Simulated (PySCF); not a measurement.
# CH6N2 (methylhydrazine): PBE/cc-pVDZ

Aim: the vertical singlet–triplet gap of CH6N2 (methylhydrazine) at PBE/cc-pVDZ, from 2 runs. Input form: a Python script.

The calculation is run with PySCF 2.14.0.

1 further run of the same task is left out (set aside as unsound or not needed). Runs told in other sessions of the task aren't counted.

### 1 The structure to begin with

CH6N2 has 9 atoms, charge 0, and is taken as a singlet. As SMILES, `CNN`. The coordinates come from a PBE0-D4/def2-TZVP relaxation. This is one conformer, not always the lowest.

Bond lengths: C1–N2 1.445 Å, N2–N3 1.412 Å, C1–H4 1.102 Å, C1–H5 1.093 Å, C1–H6 1.091 Å, N2–H7 1.015 Å, N3–H8 1.017 Å, N3–H9 1.011 Å. Some angles: C1–N2–N3 110.6°, C1–N2–H7 109.7°, N3–N2–H7 111.5°, N2–C1–H4 114.0°, N2–C1–H5 108.8°, N2–C1–H6 109.0°, N2–N3–H8 112.5°, N2–N3–H9 108.7°, H4–C1–H5 108.3°, H4–C1–H6 107.9°.

### 2 A single-point energy at PBE/cc-pVDZ

job.py reads:

```python
from pyscf import gto, dft

mol = gto.M(
    atom='''
C     -0.632300     0.772800    -0.416900
N      0.617000     0.174400    -0.007000
N      0.386900    -0.878100     0.905200
H     -1.339400     0.063700    -0.877000
H     -0.423200     1.566400    -1.138500
H     -1.118900     1.213000     0.454700
H      1.126500    -0.146800    -0.824300
H      0.164900    -1.755100     0.439600
H      1.218500    -1.010300     1.464200
''',
    verbose=4,
    max_memory=1860,
    basis='cc-pvdz',
)

ks = dft.RKS(mol)
ks.xc = 'pbe'
ks.grids.level = 5
ks.conv_tol = 1e-10
ks.kernel()
if not ks.converged:
    ks = ks.newton().run(ks.mo_coeff, ks.mo_occ)

e_tot = ks.e_tot
print(f'total energy: {e_tot:.8f} hartree')
```

Launch:

```bash
$ OMP_NUM_THREADS=1 python job.py
```

What it wrote:

```text
<dir> SyntaxWarning: invalid escape sequence '\W'
  S = {(paw_set(r)[0], bool(re.search(r"spin_orbit\W+true|paw_fr", str((r.get("files") or {}).get("input") or "")) or re.search("(?i)spin.orbit\W+(value\W+)?(true|yes)|value\W+spin-orbit", json.dumps(r.get("inputs"), default=str)))) for r in records}

PySCF version 2.14.0

[... 80 lines left out ...]
converged SCF energy = -150.981123502494
total energy: -150.98112350 hartree
```

Wall time 13 s (1 thread of Arm Neoverse V1, shared host); peak memory 0.36 GiB.

### 3 The triplet, same level

run.py reads:

```python
from pyscf import gto, dft

mol = gto.M(
    atom=[
    ('C', (-0.632300, 0.772800, -0.416900)),
    ('N', (0.617000, 0.174400, -0.007000)),
    ('N', (0.386900, -0.878100, 0.905200)),
    ('H', (-1.339400, 0.063700, -0.877000)),
    ('H', (-0.423200, 1.566400, -1.138500)),
    ('H', (-1.118900, 1.213000, 0.454700)),
    ('H', (1.126500, -0.146800, -0.824300)),
    ('H', (0.164900, -1.755100, 0.439600)),
    ('H', (1.218500, -1.010300, 1.464200)),
],
    verbose=3,
    charge=0,
    basis='cc-pvdz',
    spin=2,
    max_memory=1860,
)

myscf = dft.UKS(mol)
myscf.xc = 'pbe'
myscf.grids.level = 5
myscf.conv_tol = 1e-10
myscf.kernel()
if not myscf.converged:
    myscf = myscf.newton().run(myscf.mo_coeff, myscf.mo_occ)

e_final = myscf.e_tot
print('E = %.10f Eh' % e_final)
```

Launch:

```bash
$ OMP_NUM_THREADS=1 python run.py
```

What it wrote:

```text
<dir> SyntaxWarning: invalid escape sequence '\W'
  S = {(paw_set(r)[0], bool(re.search(r"spin_orbit\W+true|paw_fr", str((r.get("files") or {}).get("input") or "")) or re.search("(?i)spin.orbit\W+(value\W+)?(true|yes)|value\W+spin-orbit", json.dumps(r.get("inputs"), default=str)))) for r in records}

WARN: HOMO 0.0034188695484807 >= LUMO -0.26553180246229

WARN: HOMO -0.022252354891918 >= LUMO -0.180539187112044

WARN: HOMO -0.00747002366040084 >= LUMO -0.21503907913734

WARN: HOMO -0.00440377458532248 >= LUMO -0.218433063857892

WARN: HOMO -0.00867315124239276 >= LUMO -0.229011191791086

WARN: HOMO -0.0064773777716205 >= LUMO -0.224512644791072

WARN: HOMO -0.00775944112458626 >= LUMO -0.227428671477755

WARN: HOMO -0.00752881188557408 >= LUMO -0.226488852261305

WARN: HOMO -0.00744618879353665 >= LUMO -0.22652172466684

WARN: HOMO -0.00741122712572961 >= LUMO -0.226456426763507

WARN: HOMO -0.00741918684333243 >= LUMO -0.226499159522595

WARN: HOMO -0.00741365228727675 >= LUMO -0.226504692833719

WARN: HOMO -0.00741549177316747 >= LUMO -0.226505084651194

WARN: HOMO -0.00741523460556559 >= LUMO -0.226505003124587

WARN: HOMO -0.00741556107053443 >= LUMO -0.226505234048264

converged SCF energy = -150.767550789142  <S^2> = 2.0018764  2S+1 = 3.0012507
E = -150.7675507891 Eh
```

Run time: 29 s. Hardware: 1 thread of Arm Neoverse V1, shared host; peak memory 0.38 GiB.

### 4 What came out

Level: PBE/cc-pVDZ.

```
                                        quantity          value
                           singlet: total energy  -150.98112 Eh
                          singlet: dipole moment         1.81 D
                            singlet: HOMO energy       -4.67 eV
                            singlet: LUMO energy        0.93 eV
                          singlet: HOMO–LUMO gap        5.61 eV
                           triplet: total energy  -150.76755 Eh
                          triplet: dipole moment         1.62 D
     triplet: HOMO energy (highest over α and β)       -0.20 eV
                                   triplet: ⟨S²⟩          2.002
vertical energy of the triplet above the singlet       5.812 eV
```

**Reading.** At this shape the triplet lies 5.81 eV (134 kcal/mol) above the singlet.
